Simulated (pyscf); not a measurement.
Exchange of Cl and H: `[Cl][Cu]` + `[SiH4]` -> `[CuH]` + `[SiH3][Cl]`

Gas phase, singlet surface, charge 0. Bonds broken: Cu1–Cl2, Si3–H4. Bonds formed: Cu1–H4, Cl2–Si3. Optimised with ωB97X-D3(BJ)/def2-SVP in PySCF.

Transition state (Å):

```xyz
7

Cu    -1.8406    -0.0850     1.1998
Cl    -0.2111     1.2683     1.4936
Si    -0.6009     0.0546    -0.7500
H     -2.7933    -1.0046     0.5248
H     -0.8195    -1.3312    -1.2445
H     -1.4210     1.0524    -1.4789
H      0.8498     0.3221    -0.8878
```

One imaginary mode, 198i cm⁻¹; descent along it reached the two sides named, in the forms told below. This is no four-centre ring: at the saddle the Si3–H4 bond is already broken, Cu is bonded to both H4 and Si, and Cl is passing from Cu to Si.

| bond | change | reactant side (Å) | saddle | product side |
|---|---|---|---|---|
| Cu1–Cl2 | breaks | 2.098 | 2.138 | 2.302 |
| Si3–H4 | breaks | 1.568 | 2.7 | 4.0 |
| Cu1–H4 | forms | 1.612 | 1.486 | 1.500 |
| Cl2–Si3 | forms | 4.4 | 2.580 | 2.127 |

Electronic energies relative to the separated reactants (kcal/mol):

```csv
level,barrier,reaction energy,reverse barrier
ωB97X-D3(BJ)/def2-TZVP,2.4,+9.9,-7.6
PBE/def2-TZVP,-5.9,+4.0,-9.9
r²SCAN/def2-TZVP,-7.2,+6.0,-13.2
B3LYP-D3(BJ)/def2-TZVP,4.0,+6.5,-2.6
PBE0-D3(BJ)/def2-TZVP,2.2,+7.7,-5.5
M06-2X/def2-TZVP,18.4,+12.5,5.9
ωB97M-D3(BJ)/def2-TZVP,6.9,+7.7,-0.9
HF/def2-TZVP,47.9,+19.6,28.4
```

With ωB97M-D3(BJ)/def2-TZVP energies and thermal terms (ideal gas, 1 atm, RRHO with modes under 100 cm⁻¹ raised to 100, one conformer, R ln 2 for chiral ones without a mode under 150 cm⁻¹), in kcal/mol:

```tsv
T (K)	ΔH‡	ΔG‡	ΔH	ΔG
298	6.5	15.4	+6.8	+6.4
600	6.8	24.4	+6.9	+6.0
900	7.3	33.0	+7.1	+5.5
1200	7.6	41.6	+7.2	+4.9
```

On the reactant side the descent ends in an adduct with a Cu–Si, Cu–H contact, 25.7 kcal/mol under the separated species and 28.1 kcal/mol under the saddle at ωB97X-D3(BJ)/def2-TZVP. On the product side the descent ends in an adduct with a Cl–Cu contact, 19.3 kcal/mol under the separated species and 11.8 kcal/mol under the saddle at ωB97X-D3(BJ)/def2-TZVP. At PBE, r²SCAN the saddle lies under the separated reactants, which points to a path from their complex (located at ωB97X-D3(BJ) alone). At ωB97X-D3(BJ)/def2-TZVP, PBE, r²SCAN, B3LYP-D3(BJ), PBE0-D3(BJ), ωB97M-D3(BJ) the saddle lies under the separated products, which points to a path from their complex (located at ωB97X-D3(BJ) alone), and parting the products costs more than the saddle. What is counted as formed (Cu–H) is already present as a longer contact in the reactant adduct; forming that adduct is a step of its own. What is counted as broken (Cl–Cu) persists as a longer contact in the product adduct; parting that adduct is a step of its own. This is the saddle that the search found; another between the same sides may lie lower.
